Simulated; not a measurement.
# C2H6O3S: the cost of one run

Method: the settings change from run to run; program: unnamed code, Gaussian basis.

## 1. The geometry

The structure was relaxed beforehand with PBE0-D4 in a triple-zeta def2 set.

12 atoms, charge 0, spin multiplicity 1.

Atoms are counted from 1 here; the program's logs count them from 0.

Bond lengths: C1–O2 1.424 Å, C1–H7 1.091 Å, C1–H8 1.089 Å, C1–H9 1.092 Å, O2–C3 1.371 Å, C3–O4 1.394 Å, C3–O5 1.373 Å, C3–S6 1.846 Å, O4–H10 0.964 Å, O5–H11 0.962 Å, S6–H12 1.341 Å. Angles: O2–C1–H7 111.0°, O2–C1–H8 105.7°, O2–C1–H9 111.0°, H7–C1–H8 109.9°, H7–C1–H9 109.5°, H8–C1–H9 109.7°, C1–O2–C3 114.8°, O2–C3–O4 113.5°, O2–C3–O5 109.2°, O2–C3–S6 107.1°, O4–C3–O5 107.3°, O4–C3–S6 106.7°, O5–C3–S6 113.2°, C3–O4–H10 107.6°, C3–O5–H11 107.9°, C3–S6–H12 94.8°.

As a file:

| atom | x (Å) | y (Å) | z (Å) |
| --- | --- | --- | --- |
| C1 | -0.60090 | -1.39329 | 0.73003 |
| O2 | -0.09152 | -0.07168 | 0.87491 |
| C3 | 0.26845 | 0.53796 | -0.29945 |
| O4 | 1.36000 | -0.06289 | -0.92471 |
| O5 | -0.78645 | 0.48438 | -1.17672 |
| S6 | 0.78040 | 2.26156 | 0.11960 |
| H7 | -1.59000 | -1.38347 | 0.26953 |
| H8 | -0.66625 | -1.79597 | 1.73927 |
| H9 | 0.07331 | -2.00995 | 0.13111 |
| H10 | 2.11057 | -0.00245 | -0.32346 |
| H11 | -0.50001 | 0.87363 | -2.00894 |
| H12 | -0.28070 | 2.50696 | 0.90272 |

## 2. B3LYP/def2-TZVPD

Set apart from the defaults: D4 dispersion, high accuracy.

The input, in.yaml:

```yaml
crystal:
  periodic: [false, false, false]
  atoms:
    - {symbol: C, position_ang: [-0.600899, -1.393292, 0.730034]}
    - {symbol: O, position_ang: [-0.091518, -0.071682, 0.874912]}
    - {symbol: C, position_ang: [0.268448, 0.537963, -0.299447]}
    - {symbol: O, position_ang: [1.360000, -0.062891, -0.924706]}
    - {symbol: O, position_ang: [-0.786453, 0.484383, -1.176723]}
    - {symbol: S, position_ang: [0.780399, 2.261557, 0.119597]}
    - {symbol: H, position_ang: [-1.590001, -1.383466, 0.269529]}
    - {symbol: H, position_ang: [-0.666250, -1.795970, 1.739273]}
    - {symbol: H, position_ang: [0.073309, -2.009945, 0.131111]}
    - {symbol: H, position_ang: [2.110572, -0.002451, -0.323457]}
    - {symbol: H, position_ang: [-0.500008, 0.873631, -2.008942]}
    - {symbol: H, position_ang: [-0.280696, 2.506964, 0.902716]}
basis:
  gaussian: {orbitals: def2-TZVPD}
hamiltonian: {xc: {name: B3LYP}, dispersion: d4}
accuracy: high
output: {forces: true}
```

The run is started by

```bash
> dft run in.yaml --threads 4 --pin off --events-out ev --progress --plain --max-ram 10444MiB
```

Q: Estimate wall time and peak memory on 4 threads of Intel Xeon at 2.80GHz, shared host.

About 34 s, with a peak of 2.9 GiB.
